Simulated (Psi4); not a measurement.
**CH3BO (B(CO)H3): LDA0/cc-pVDZ (density fitting)**

Aim: the energy change on altering one bond length of CH3BO (B(CO)H3) at LDA0/cc-pVDZ (density fitting), from 2 runs. 

The calculation is run with Psi4 1.11.

2 further runs of the same task are left out: 2 set aside as unsound or not needed.

## 1. Starting point

CH3BO: 6 atoms, total charge 0, spin state singlet. As SMILES, `[H]B([H])([H])<-[C-]#[O+]`. Geometry: relaxed at GFN2-xTB.

Bond lengths: B1–C2 1.474 Å, C2–O3 1.142 Å, B1–H4 1.187 Å, B1–H5 1.186 Å, B1–H6 1.187 Å. Angles: B1–C2–O3 178.9°, C2–B1–H4 105.5°, C2–B1–H5 107.4°, C2–B1–H6 105.7°, H4–B1–H5 112.6°, H4–B1–H6 112.5°, H5–B1–H6 112.6°.

## 2. A single-point energy at LDA0/cc-pVDZ (density fitting)

File calc.inp:

```
memory 1600 mb

molecule {
  0 1
  B     -0.013250     0.005270    -0.516110
  C      0.011910     0.007900     0.957520
  O      0.044170    -0.008430     2.099160
  H      1.125420     0.004210    -0.852220
  H     -0.589380     0.982500    -0.862300
  H     -0.578870    -0.991440    -0.826050
}

set globals {
  reference rks
  scf_type  disk_df
}

energy('lda0/cc-pVDZ')
```

Command:

```sh
$ psi4 -n 1 calc.inp calc.out
```

calc.out (excerpt; [...] marks lines left out):

```text
[...]
  Running in c1 symmetry.
[...]
  Nuclear repulsion =   57.076153612729442
[...]
  Multiplicity = 1
[...]
  Nalpha       = 11
  Nbeta        = 11
[...]
    Number of basis functions: 57
[...]
   @DF-RKS iter   1:  -138.71107658541146   -4.11262e-01   8.17190e-03 ADIIS/DIIS
[...]
   @DF-RKS iter   8:  -138.85329867129556   -3.47126e-09   3.40743e-07 DIIS
[...]
    Orbital Energies [Eh]
    ---------------------
    Doubly Occupied:
       1A    -19.228910     2A    -10.316304     3A     -6.668825
       4A     -1.202223     5A     -0.674226     6A     -0.572534
       7A     -0.512951     8A     -0.512825     9A     -0.408705
      10A     -0.342870    11A     -0.342444
[...]
  @DF-RKS Final Energy:  -138.85329867129556
   => Energetics <=
    Nuclear Repulsion Energy =             57.0761536127294420
    One-Electron Energy =                -301.1284352920481524
    Two-Electron Energy =                 118.6082361788023434
    DFT Exchange-Correlation Energy =     -13.4092531707792180
    Empirical Dispersion Energy =           0.0000000000000000
    VV10 Nonlocal Energy =                  0.0000000000000000
    Total Energy =                       -138.8532986712955619
[...]
 Multipole Moments:
 ------------------------------------------------------------------------------------
     Multipole            Electronic (a.u.)      Nuclear  (a.u.)        Total (a.u.)
 ------------------------------------------------------------------------------------
 L = 1.  Multiply by 2.5417464519 to convert [e a0] to [Debye]
 Dipole X            :          0.0630162           -0.0565855            0.0064306
 Dipole Y            :          0.0140653           -0.0100865            0.0039788
 Dipole Z            :          4.0128279           -3.5122344            0.5005935
 Magnitude           :                                                    0.5006506
[...]
```

Run time: 3.6 s. Hardware: 1 thread of Intel Xeon Platinum 8488C (Sapphire Rapids), shared host; peak memory 0.28 GiB.

## 3. The distorted shape

File calc.py:

```python
import psi4

psi4.set_memory('1600 MB')
psi4.set_num_threads(1)
psi4.set_output_file('psi4.out', False)

geom = psi4.geometry("""
0 1
B     -0.13189910    -0.17834479    -1.03386160
C     -0.08435359    -0.17337481     1.75089551
O     -0.02339103    -0.20423404     3.90828244
H      2.01987534    -0.18034790    -1.66901745
H     -1.22062702     1.66835227    -1.68806589
H     -1.09390576    -1.87355007    -1.56100827
units au
""")

psi4.set_options({
    'reference': 'rks',
    'scf_type': 'disk_df',
})

energy_value = psi4.energy('lda0/cc-pVDZ')
print(f'total energy {energy_value:.8f} hartree = {energy_value * 27.211386:.5f} eV')
for k, v in sorted(psi4.core.scalar_variables().items()):
    print(f'{k:45s} {v:18.10f}')
```

Command:

```sh
$ python calc.py
```

psi4.out (excerpt; [...] marks lines left out):

```text
[...]
  Running in c1 symmetry.
[...]
  Nuclear repulsion =   57.445538437932690
[...]
  Multiplicity = 1
[...]
  Nalpha       = 11
  Nbeta        = 11
[...]
    Number of basis functions: 57
[...]
   @DF-RKS iter   1:  -138.68795700405525   -3.73264e-01   8.45645e-03 ADIIS/DIIS
[...]
   @DF-RKS iter   8:  -138.84126620491534   -2.50722e-08   7.34317e-07 DIIS
[...]
    Orbital Energies [Eh]
    ---------------------
    Doubly Occupied:
       1A    -19.228673     2A    -10.316109     3A     -6.658738
       4A     -1.202010     5A     -0.675261     6A     -0.573454
       7A     -0.513119     8A     -0.512525     9A     -0.413419
      10A     -0.350247    11A     -0.341068
[...]
  @DF-RKS Final Energy:  -138.84126620491534
   => Energetics <=
    Nuclear Repulsion Energy =             57.4455384379326901
    One-Electron Energy =                -301.8216163838765738
    Two-Electron Energy =                 118.9701279513861181
    DFT Exchange-Correlation Energy =     -13.4353162103575912
    Empirical Dispersion Energy =           0.0000000000000000
    VV10 Nonlocal Energy =                  0.0000000000000000
    Total Energy =                       -138.8412662049153425
[...]
 Multipole Moments:
 ------------------------------------------------------------------------------------
     Multipole            Electronic (a.u.)      Nuclear  (a.u.)        Total (a.u.)
 ------------------------------------------------------------------------------------
 L = 1.  Multiply by 2.5417464519 to convert [e a0] to [Debye]
 Dipole X            :         -0.0015889           -0.0061006           -0.0076894
 Dipole Y            :         -0.1002176            0.0788756           -0.0213419
 Dipole Z            :          3.9847412           -3.4845707            0.5001705
 Magnitude           :                                                    0.5006847
[...]
```

On the terminal:

```text
total energy -138.84126620 hartree = -3778.06329 eV
CURRENT ENERGY                                   -138.8412662049
CURRENT REFERENCE ENERGY                         -138.8412662049
DD SOLVATION ENERGY                                 0.0000000000
DFT FUNCTIONAL TOTAL ENERGY                      -138.8412662049
DFT TOTAL ENERGY                                 -138.8412662049
DFT VV10 ENERGY                                     0.0000000000
DFT XC ENERGY                                     -13.4353162104
GRID ELECTRONS ALPHA                               11.0000064885
GRID ELECTRONS BETA                                11.0000064885
GRID ELECTRONS TOTAL                               22.0000129770
NUCLEAR REPULSION ENERGY                           57.4455384379
ONE-ELECTRON ENERGY                              -301.8216163839
PCM POLARIZATION ENERGY                             0.0000000000
PE ENERGY                                           0.0000000000
SCF ITERATION ENERGY                             -138.8412662049
SCF ITERATIONS                                      8.0000000000
SCF TOTAL ENERGY                                 -138.8412662049
TWO-ELECTRON ENERGY                               118.9701279514
XC GRID RADIAL POINTS                              75.0000000000
XC GRID SPHERICAL POINTS                          302.0000000000
XC GRID TOTAL POINTS                           130112.0000000000
```

Run time: 3.3 s. Hardware: 1 thread of Intel Xeon Platinum 8488C (Sapphire Rapids), shared host; peak memory 0.28 GiB.

## 4. Outcome

At LDA0/cc-pVDZ (density fitting):

| quantity | value |
| --- | --- |
| first shape: total energy | -138.85330 Eh |
| first shape: dipole moment | 1.27 D |
| first shape: HOMO energy | -9.32 eV |
| first shape: LUMO energy | -1.15 eV |
| first shape: HOMO–LUMO gap | 8.17 eV |
| distorted shape: total energy | -138.84127 Eh |
| distorted shape: dipole moment | 1.27 D |
| distorted shape: HOMO energy | -9.28 eV |
| distorted shape: LUMO energy | -1.13 eV |
| distorted shape: HOMO–LUMO gap | 8.16 eV |
| energy change with the B1–H6 bond shortened from 1.187 to 1.069 Å | 0.327 eV |

What this shows: With the B1–H6 bond shortened from 1.187 to 1.069 Å the energy rises by 0.33 eV (31.6 kJ/mol). The first shape isn't relaxed at this level, so the change isn't measured from a minimum.
